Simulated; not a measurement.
Calculated with an electronic-structure code (gas phase, PBE0-D4/def2-TZVP geometries, no zero-point term in ΔE). CBS: MP2 limit from def2 TZ/QZ plus the TZ coupled-cluster correction, frozen cores. Functionals use def2-TZVPP. Each species was taken in one conformer, which may not be the lowest.

Reaction (isomerisation): `C=C(C)C=S` → `C#CCCS`

(1) Is it downhill or uphill in electronic energy at CCSD(T)/CBS, and by how much? (An estimate is asked.)

(2) What do these levels give: LDA (SPW92), BLYP-D4, r2SCAN0-D4, PBE-QIDH, PBE, BHLYP? (An estimate is asked.)

Largest T1 diagnostic among the species: 0.015.

Results:

(1) The calculation gave: Uphill: ΔE = +19.7 kcal/mol.

(2) The program gave: LDA (SPW92) 24.2, BLYP-D4 24.4, r2SCAN0-D4 22.1, PBE-QIDH 20.0, PBE 23.9, BHLYP 20.8 kcal/mol.

From PBE to PBE0 (25 % exact exchange), in def2-TZVPP and without D4, ΔE moves by −1.8 kcal/mol. Leaving LDA and LC-ωPBE aside and taking each functional with its dispersion term where it has one, the values, not all of them listed here, spread over 5.8 kcal/mol, from ωB97X-V to revPBE-D4. In def2-TZVPP, CCSD(T) changes the Hartree–Fock value by +2.9 kcal/mol (the triples alone add +1.7 kcal/mol) and MP2 changes it by +1.2 kcal/mol.

Wall times of runs on species here (11 atoms): revPBE-D4/def2-TZVPP single point (2 runs), 1.8 to 2.2 s each; PBE0-D4/def2-TZVP vibrational analysis (2 runs), 2.4 min each. They ran on 4 threads (processor not recorded). The program was a development build.
